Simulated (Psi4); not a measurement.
# BCl (SMILES [B]Cl) at wB97M-V/cc-pVQZ (sweep point 5)

What is the vertical singlet–triplet gap of BCl at wB97M-V/cc-pVQZ (sweep point 5)? 

Program for the calculation: Psi4 1.11.

## 1. The structure to begin with

BCl has 2 atoms, charge 0, and is taken as a singlet. As SMILES, `[B]Cl`. Geometry: relaxed at GFN2-xTB.

Bond lengths: B1–Cl2 1.579 Å.

## 2. The energy at wB97M-V/cc-pVQZ (sweep point 5)

bcl.dat reads:

```
memory 1600 mb

molecule m {
  0 1
  B      0.000000     0.000000     0.000000
  Cl     0.000000     0.000000     1.578530
  units angstrom
  symmetry c1
}

set {
  basis                cc-pVQZ
  puream               true
  scf_type             pk
  dft_radial_points    99
  dft_spherical_points 590
}

energy_value = energy("wb97m-v")
```

On the command line:

```bash
$ psi4 bcl.dat bcl.out -n 1
```

bcl.out:

```text
[...]
  Running in c1 symmetry.
[...]
  Nuclear repulsion =   28.494905327709958
[...]
  Multiplicity = 1
[...]
  Nalpha       = 11
  Nbeta        = 11
[...]
    Number of basis functions: 114
[...]
   @RKS iter   1:  -484.95613119456709   -2.64376e-01   1.81136e-03 ADIIS/DIIS
[...]
   @RKS iter   7:  -484.97746036113318   -1.81069e-07   4.56967e-07 DIIS
[...]
    Orbital Energies [Eh]
    ---------------------
    Doubly Occupied:
       1A   -101.948710     2A     -9.713343     3A     -7.413583
       4A     -7.411989     5A     -7.411989     6A     -6.980670
       7A     -1.044491     8A     -0.636060     9A     -0.516019
      10A     -0.516019    11A     -0.338893
[...]
  @RKS Final Energy:  -484.97746036113318
   => Energetics <=
    Nuclear Repulsion Energy =             28.4949053277099580
    One-Electron Energy =                -723.6719128814045234
    Two-Electron Energy =                 234.7448299261427564
    DFT Exchange-Correlation Energy =     -24.6375624328610137
    Empirical Dispersion Energy =           0.0000000000000000
    VV10 Nonlocal Energy =                  0.0922796992797103
    Total Energy =                       -484.9774603611331258
[...]
 Multipole Moments:
 ------------------------------------------------------------------------------------
     Multipole            Electronic (a.u.)      Nuclear  (a.u.)        Total (a.u.)
 ------------------------------------------------------------------------------------
 L = 1.  Multiply by 2.5417464519 to convert [e a0] to [Debye]
 Dipole X            :          0.0000000            0.0000000            0.0000000
 Dipole Y            :         -0.0000000            0.0000000           -0.0000000
 Dipole Z            :          0.1720364            0.7989079            0.9709443
 Magnitude           :                                                    0.9709443
[...]
```

It took 19 s on 1 thread of AMD EPYC 9R14 (Zen 4), shared host; peak memory 1 GiB.

## 3. The triplet at the same level

job.dat reads:

```
memory 1.6 GB

molecule m {
  0 3
  B      0.000000     0.000000     0.000000
  Cl     0.000000     0.000000     1.578530
  units angstrom
  symmetry c1
}

set {
  basis cc-pVQZ
  reference uks
  puream true
  scf_type pk
  dft_radial_points 99
  dft_spherical_points 590
  maxiter 150
}

e, wfn = energy('wb97m-v', return_wfn=True)
```

On the command line:

```bash
$ psi4 -n 1 job.dat job.out
```

job.out:

```text
[...]
  Running in c1 symmetry.
[...]
  Nuclear repulsion =   28.494905327709958
[...]
  Multiplicity = 3
[...]
  Nalpha       = 12
  Nbeta        = 10
[...]
    Number of basis functions: 114
[...]
   @UKS iter   1:  -484.86736009297664   -1.75605e-01   1.75411e-03 ADIIS/DIIS
[...]
   @UKS iter   8:  -484.88244610444292   -1.45349e-07   4.21103e-07 DIIS
[...]
   @S^2 Observed:                2.004446399E+00
[...]
    Orbital Energies [Eh]
    ---------------------
    Alpha Occupied:
       1A   -101.928103     2A     -9.689133     3A     -7.391678
       4A     -7.388188     5A     -7.387032     6A     -6.986048
       7A     -1.019821     8A     -0.621476     9A     -0.503386
      10A     -0.494891    11A     -0.410369    12A     -0.238340
    Alpha Virtual:
      13A      0.002510    14A      0.104945    15A      0.164807
      16A      0.167574    17A      0.169219    18A      0.204931
      19A      0.295193    20A      0.303562    21A      0.304512
      22A      0.319792    23A      0.321450    24A      0.391012
      25A      0.395993    26A      0.494624    27A      0.494749
[...]
  @UKS Final Energy:  -484.88244610444292
   => Energetics <=
    Nuclear Repulsion Energy =             28.4949053277099580
    One-Electron Energy =                -723.9792541496476588
    Two-Electron Energy =                 235.1598074934968281
    DFT Exchange-Correlation Energy =     -24.6500677196904157
    Empirical Dispersion Energy =           0.0000000000000000
    VV10 Nonlocal Energy =                  0.0921629436883607
    Total Energy =                       -484.8824461044429199
[...]
 Multipole Moments:
 ------------------------------------------------------------------------------------
     Multipole            Electronic (a.u.)      Nuclear  (a.u.)        Total (a.u.)
 ------------------------------------------------------------------------------------
 L = 1.  Multiply by 2.5417464519 to convert [e a0] to [Debye]
 Dipole X            :          0.0000000            0.0000000            0.0000000
 Dipole Y            :         -0.0000000            0.0000000           -0.0000000
 Dipole Z            :         -0.6553880            0.7989079            0.1435199
 Magnitude           :                                                    0.1435199
[...]
```

Run time: 27 s. Hardware: 1 thread of AMD EPYC 9R14 (Zen 4), shared host; peak memory 1 GiB.

## 4. Outcome

Level: wB97M-V/cc-pVQZ (sweep point 5).

| quantity | value |
| --- | --- |
| singlet: total energy | -484.97746 Eh |
| singlet: dipole moment | 2.47 D |
| singlet: HOMO energy | -9.22 eV |
| singlet: LUMO energy | 0.62 eV |
| singlet: HOMO–LUMO gap | 9.84 eV |
| triplet: total energy | -484.88245 Eh |
| triplet: dipole moment | 0.36 D |
| triplet: HOMO energy (highest over α and β) | -6.49 eV |
| triplet: LUMO energy (lowest over α and β) | -1.36 eV |
| triplet: ⟨S²⟩ | 2.004 |
| vertical energy of the triplet above the singlet | 2.585 eV |

**Reading.** At this shape the triplet lies 2.59 eV (249 kJ/mol) above the singlet.
